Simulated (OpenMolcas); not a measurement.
# A workflow on quartet [AlH3]−

We compute the energy (UHF/3-21G), then the energy (CASSCF(3,3)/3-21G), then the energy (CASPT2(3,3)/3-21G), then a single-point energy (SC-NEVPT2(3,3)/3-21G), then a single-point energy (MRCI(3,3)/3-21G) of quartet [AlH3]−. 

The results are computed with OpenMolcas 26.06.

### 1 Starting point

The species is [AlH3]− (4 atoms), meant as a quartet with charge -1. As SMILES of the parent species, `[AlH3-]`. The shape comes from GFN2-xTB, which is rough for such elements, and wasn't checked as a minimum. That shape belongs to the parent species and isn't relaxed for this state.

Bond lengths: Al1–H2 1.684 Å, Al1–H3 1.685 Å, Al1–H4 1.685 Å. Angles: H2–Al1–H3 101.1°, H2–Al1–H4 101.1°, H3–Al1–H4 101.1°.

### 2 A single-point energy at UHF/3-21G (run 1)

The input, step1.input:

```
>>> EXPORT MOLCAS_PRINT=2

&GATEWAY
 BasLib=$CurrDir
 Coord
 4
 bohr
 Al    -0.30435929     0.86048679    -0.58063725
 H      0.89179955     1.42498578     2.31385626
 H     -2.55133814    -1.29230811     0.09543117
 H      1.96389788    -0.99316446    -1.82866907
 Basis=3-21G
 Group=NoSym

&SEWARD

&SCF
 UHF
 Charge=-1
 Spin=4
 Scramble=0.25
 PrOrbitals=1 1
```

The basis set 3-21G is read from a file made from the Basis Set Exchange's data (not shown).

Run with:

```sh
$ export MOLCAS_MEM=1860
$ pymolcas step1.input > step1.log
```

Log:

```text
--- Start Module: gateway ---
[...]
--- Stop Module: gateway /rc=_RC_ALL_IS_WELL_ ---
--- Start Module: seward ---
[...]
      Basis functions           19
--- Stop Module: seward /rc=_RC_ALL_IS_WELL_ ---
--- Start Module: scf ---
[...]
       Convergence after  54 Iterations
[...]
::    Total SCF energy                               -242.0391016050
[...]
      Total spin, S                                     1.5009766924
[...]
      Total electronic charge=   17.000000
      Total            charge=   -1.000000
[...]
      Dipole Moment (debye):
      Origin of the operator (angstrom)=   -0.1394    0.3942   -0.2660
                   X=  2.7052E+00               Y= -1.9031E+00               Z= -1.8491E+00           Total=  3.7893E+00
      Center of Charge (angstrom)
[...]
--- Stop Module: scf /rc=_RC_ALL_IS_WELL_ ---
[...]
```

Run time: 2.6 s. Hardware: 1 thread of Arm Neoverse V1, shared host; peak memory 0.37 GiB.

### 3 The energy at CASSCF(3,3)/3-21G (run 2)

The input, step2.inp:

```
* AlH3 CASSCF
>>> EXPORT MOLCAS_PRINT=2

&GATEWAY
  BasLib=$CurrDir
  Coord
  4
  bohr
  Al    -0.30435929     0.86048679    -0.58063725
  H      0.89179955     1.42498578     2.31385626
  H     -2.55133814    -1.29230811     0.09543117
  H      1.96389788    -0.99316446    -1.82866907
  Basis=3-21G
  Group=NoSym

&SEWARD

&RASSCF
  FileOrb=$CurrDir/step1.UnaOrb
  Spin=4
  Nactel=3 0 0
  Inactive=7
  Ras2=3
  OrbListing=Nothing
  OrbAppear=Compact
```

The basis set 3-21G is read from a file made from the Basis Set Exchange's data (not shown).

Run with:

```sh
$ export MOLCAS_MEM=1860
$ pymolcas step2.inp > step2.log
```

Log:

```text
--- Start Module: gateway ---
[...]
--- Stop Module: gateway /rc=_RC_ALL_IS_WELL_ ---
--- Start Module: seward ---
[...]
      Basis functions           19
--- Stop Module: seward /rc=_RC_ALL_IS_WELL_ ---
--- Start Module: rasscf ---
[...]
      Number of active orbitals                  3
[...]
      Spin quantum number                      1.5
[...]
      Active orbitals                            3
[...]
      Number of CSFs                             1
[...]
      Number of root(s) required                 1
[...]
      Convergence after 13 iterations
[...]
      printout of CI-coefficients larger than  0.05 for root  1
      energy=    -242.037923
      conf/sym  111     Coeff  Weight
             1  uuu   1.00000 1.00000
      Natural orbitals and occupation numbers for root  1
      sym 1:   1.000000   1.000000   1.000000
      ************************************************************************************************************************
      *                                                    Final results                                                     *
[...]
::    RASSCF root number  1 Total energy:   -242.03792267
[...]
      Total electronic charge=   17.000000
      Total            charge=   -1.000000
[...]
      Dipole Moment (debye):
      Origin of the operator (angstrom)=   -0.1394    0.3942   -0.2660
                   X=  2.7658E+00               Y= -1.9069E+00               Z= -1.9424E+00           Total=  3.8806E+00
      Center of Charge (angstrom)
[...]
--- Stop Module: rasscf /rc=_RC_ALL_IS_WELL_ ---
[...]
```

Run time: 1.8 s. Hardware: 1 thread of Arm Neoverse V1, shared host; peak memory 0.37 GiB.

### 4 A single-point energy at CASPT2(3,3)/3-21G (run 3)

The input, step3.input:

```
&GATEWAY
 BasLib=$CurrDir
 Coord
 4
 bohr
 Al    -0.30435929     0.86048679    -0.58063725
 H      0.89179955     1.42498578     2.31385626
 H     -2.55133814    -1.29230811     0.09543117
 H      1.96389788    -0.99316446    -1.82866907
 Basis=3-21G
 Group=NoSym

&SEWARD

&RASSCF
 FileOrb=$CurrDir/step2.RasOrb
 Spin=4
 Nactel=3 0 0
 Inactive=7
 Ras2=3
 OrbListing=Nothing
 OrbAppear=Compact

&CASPT2
 Imaginary=0.1
 Frozen=5
```

The basis set 3-21G is read from a file made from the Basis Set Exchange's data (not shown).

Run with:

```sh
$ export MOLCAS_MEM=1860
$ pymolcas step3.input > step3.log
```

Log:

```text
--- Start Module: gateway ---
[...]
--- Stop Module: gateway /rc=_RC_ALL_IS_WELL_ ---
[...]
      Basis functions           19
[...]
--- Start Module: rasscf ---
[...]
      Number of active orbitals                  3
[...]
      Spin quantum number                      1.5
[...]
      Active orbitals                            3
[...]
      Number of CSFs                             1
[...]
      Number of root(s) required                 1
[...]
      Convergence after  4 iterations
[...]
      printout of CI-coefficients larger than  0.05 for root  1
      energy=    -242.037923
      conf/sym  111     Coeff  Weight
             1  uuu   1.00000 1.00000
      Natural orbitals and occupation numbers for root  1
      sym 1:   1.000000   1.000000   1.000000
      ************************************************************************************************************************
      *                                                    Final results                                                     *
[...]
::    RASSCF root number  1 Total energy:   -242.03792267
[...]
      Total electronic charge=   17.000000
      Total            charge=   -1.000000
[...]
      Dipole Moment (debye):
      Origin of the operator (angstrom)=   -0.1394    0.3942   -0.2660
                   X=  2.7656E+00               Y= -1.9072E+00               Z= -1.9426E+00           Total=  3.8807E+00
      Center of Charge (angstrom)
[...]
--- Stop Module: rasscf /rc=_RC_ALL_IS_WELL_ ---
--- Start Module: caspt2 ---
[...]
      E2 (Variational):          -0.0373124562
      Total energy:            -242.0752351293
[...]
      Reference weight:           0.97624
[...]
::    CASPT2 Root  1     Total energy:   -242.07523513
[...]
--- Stop Module: caspt2 /rc=_RC_ALL_IS_WELL_ ---
[...]
```

Wall time 1.7 s (1 thread of Arm Neoverse V1, shared host); peak memory 0.37 GiB.

### 5 A single-point energy at SC-NEVPT2(3,3)/3-21G (run 4)

The input, step4.input:

```
>>> EXPORT MOLCAS_PRINT=2
&GATEWAY
BASLIB
$CurrDir
COORD
4
bohr
Al    -0.30435929     0.86048679    -0.58063725
H      0.89179955     1.42498578     2.31385626
H     -2.55133814    -1.29230811     0.09543117
H      1.96389788    -0.99316446    -1.82866907
BASIS
3-21G
GROUP
NoSym
&SEWARD
&RASSCF
FILEORB
$CurrDir/step2.RasOrb
SPIN
4
NACTEL
3 0 0
INACTIVE
7
RAS2
3
ORBLISTING
Nothing
ORBAPPEAR
Compact
&CASPT2
SC-NEVPT2
FROZEN
5
```

The basis set 3-21G is read from a file made from the Basis Set Exchange's data (not shown).

Run with:

```sh
$ export MOLCAS_MEM=1860
$ pymolcas step4.input > step4.log
```

Log:

```text
--- Start Module: gateway ---

                                              &GATEWAY

                       available to each process: 1.9 GB of memory, 1 thread

 Basis Set     1 Label: AL.3-21G
 Basis set is read from library:.
 basistype.tbl is not found

 Basis Set     2 Label: H.3-21G
 Basis set is read from library:.
 basistype.tbl is not found

++    Symmetry information:
      ---------------------

                    Character Table for C1

[... 201 lines left out ...]
      Note: transformation to natural orbitals
[... 7 lines left out ...]
      Natural orbitals and occupation numbers for root  1
[... 20 lines left out ...]
      Final state energy(ies):
[... 62 lines left out ...]
      Natural orbitals for root   1 are written to the RASORB.1 file
[... 75 lines left out ...]
 Compute H0 matrices for state    1
[... 14 lines left out ...]
--- Stop Module: caspt2 /rc=-6 ---

.########################.
.# Non-zero return code #.
.########################.

    Timing: Wall=1.49 User=1.13 System=0.35
```

Wall time 1.7 s (1 thread of Arm Neoverse V1, shared host); peak memory 0.37 GiB.

The program stopped with an error.

### 6 The energy at MRCI(3,3)/3-21G (run 5)

The input, step5.input:

```
>>> EXPORT MOLCAS_PRINT=2
&GATEWAY
BasLib=$CurrDir
Coord
4
bohr
Al    -0.30435929     0.86048679    -0.58063725
H      0.89179955     1.42498578     2.31385626
H     -2.55133814    -1.29230811     0.09543117
H      1.96389788    -0.99316446    -1.82866907
Basis=3-21G
Group=NoSym
&SEWARD
&RASSCF
FileOrb=$CurrDir/step2.RasOrb
Spin=4
Nactel=3 0 0
Inactive=7
Ras2=3
OrbListing=Nothing
OrbAppear=Compact
&MOTRA
LumOrb
Frozen=5
&GUGA
Electrons=7
Spin=4
Inactive=2
Active=3
CIAll=1
&MRCI
SDCI
```

The basis set 3-21G is read from a file made from the Basis Set Exchange's data (not shown).

Run with:

```sh
$ export MOLCAS_MEM=1860
$ pymolcas step5.input > step5.log
```

Log:

```text
--- Start Module: gateway ---
[...]
--- Stop Module: gateway /rc=_RC_ALL_IS_WELL_ ---
[...]
      Basis functions           19
[...]
      Number of active orbitals                  3
[...]
      Spin quantum number                      1.5
[...]
      Active orbitals                            3
[...]
      Number of CSFs                             1
[...]
      Number of root(s) required                 1
[...]
      Convergence after  4 iterations
[...]
      printout of CI-coefficients larger than  0.05 for root  1
      energy=    -242.037923
      conf/sym  111     Coeff  Weight
             1  uuu   1.00000 1.00000
      Natural orbitals and occupation numbers for root  1
      sym 1:   1.000000   1.000000   1.000000
      ************************************************************************************************************************
      *                                                    Final results                                                     *
[...]
::    RASSCF root number  1 Total energy:   -242.03792267
[...]
      Dipole Moment (debye):
      Origin of the operator (angstrom)=   -0.1394    0.3942   -0.2660
                   X=  2.7656E+00               Y= -1.9072E+00               Z= -1.9426E+00           Total=  3.8807E+00
      Center of Charge (angstrom)
[...]
--- Start Module: guga ---
[...]
--- Stop Module: guga /rc=_RC_ALL_IS_WELL_ ---
--- Start Module: mrci ---
[...]
       (But an ACPF correction will be computed)
       USE THE DEFAULT ACPF G-VALUE GFAC=  0.28571428571428570
[...]
                      CI ENERGY:  -242.09490753
[...]
                ACPF CORRECTION:    -0.00448732
[...]
      Total electronic charge=   17.000000
      Total            charge=   -1.000000
[...]
     ACPF CORRECTION:     -0.00448732
[...]
  CI State   1     Total energy:   -242.09490753     QDav:     -0.00648656     QACPF:     -0.00448732
[...]
```

Wall time 1.9 s (1 thread of Arm Neoverse V1, shared host); peak memory 0.37 GiB.

### 7 Outcome

| quantity | value |
| --- | --- |
| run 1, UHF/3-21G: total energy | -242.03910 Eh |
| run 1, UHF/3-21G: HOMO energy (highest over α and β) | 2.62 eV |
| run 1, UHF/3-21G: LUMO energy (lowest over α and β) | 3.58 eV |
| run 1, UHF/3-21G: ⟨S²⟩ | 3.754 |
| run 2, CASSCF(3,3)/3-21G: total energy | -242.03792 Eh |
| run 3, CASPT2(3,3)/3-21G: total energy | -242.07524 Eh |
| run 5, MRCI(3,3)/3-21G: total energy | -242.09491 Eh |
| run 4, SC-NEVPT2(3,3)/3-21G | no result (crashed) |

What this shows: The HOMO (run 1, UHF/3-21G) lies at positive energy, 2.62 eV: the electron is unbound at this level or held by a compact basis; values depend on the basis. Mulliken charges (run 5, MRCI(3,3)/3-21G) of the CASSCF density run from -0.67 on Al1 to +0.09 on H4. 1 of the 5 runs did not end normally.
